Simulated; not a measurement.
Reactions of `FC1CCCO1`.

Calculated with an electronic-structure code (gas phase, PBE0-D4/def2-TZVP geometries, no zero-point term in ΔE). CCSD(T)/CBS adds triple-zeta CCSD(T) − MP2 to the extrapolated MP2 energy (def2 sets, frozen cores). This one scheme is used for every species, atoms too. Double bonds are as drawn, so ΔE can hold a change between cis and trans. Functionals use def2-TZVPP. Open shells (•) are unrestricted, without spin–orbit coupling. Spin–orbit coupling would lower the free atoms: a little for C, F, O. Each species was taken in one conformer, which may not be the lowest.

```tsv
reaction	B2PLYP (eV)	ωB97X-V (eV)	r2SCAN-D4 (eV)	ωB97M-V (eV)	CCSD(T)/CBS(def2) (eV)
`FC1CCCO1` + CH₃OH → `COC1CCCO1` + H–F	-0.03	-0.03	-0.02	-0.05	-0.14
`FC1CCCO1` → `CC/C=C(/O)F`	0.43	0.64	0.47	0.52	0.52
`FC1CCCO1` → `CC(C)(F)C=O`	0.06	0.22	0.14	0.16	0.14
`FC1CCCO1` → `CC/C(O)=C/F`	0.54	0.75	0.59	0.64	0.60
`FC1CCCO1` → `FC1CCOC1`	0.41	0.41	0.43	0.41	0.41
`FC1CCCO1` → `C=C(F)C(C)O`	0.63	0.82	0.69	0.70	0.67
`FC1CCCO1` → `C=COC(C)F`	0.59	0.79	0.65	0.69	0.67
`FC1CCCO1` → `C/C=C(\F)OC`	0.85	1.06	0.90	0.97	0.99
`FC1CCCO1` → 4 C• + F• + 7 H• + O•	55.02	55.79	55.82	55.80	55.57
`FC1CCCO1` → `CO/C(C)=C\F`	1.11	1.32	1.17	1.23	1.22
```

Largest T1 diagnostic: 0.013, for `CC(C)(F)C=O`.

Wall-clock times of runs on species here: CCSD(T)/def2-TZVPP single point (12 runs), 0.25 s to 7.7 min each. They ran on 2 to 4 threads of various AMD EPYC, Arm Neoverse and Intel Xeon processors (where recorded), plus one NVIDIA H100 GPU for one of the runs. Some shared hosts and GPUs; development build.
